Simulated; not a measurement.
We consider diamond-structure Si, described by HSE06 (PAW).

An unreconstructed slab of the (100) face, run without spin polarisation at its r²SCAN geometry (forces of up to 0.28 eV/Å remain under HSE06), has 8 atoms, two equal faces of 14.820 Å² each and an energy of -5085.6593 eV. A bulk cell of 4 atoms with the same orientation and in-plane k mesh has -2545.1615 eV. Energies are extrapolated to zero smearing.

Numerical settings: plane-wave cutoff 500 eV, 6×6×1 k mesh (along the axes of the cell as run), gaussian smearing 0.02 eV, scalar-relativistic PAW data made under PBE.

Worked out: γ = (E_slab − N E_bulk per atom)/2A = [-5085.6593 − 8 × (-2545.1615/4)]/(2 × 14.820) = 0.1573 eV/Å². With 16.022 J/m² per eV/Å² this is 2.52 J/m², or 2.33 eV per surface cell and face.

Note: the run warned that its exchange threshold was loose for the stress.
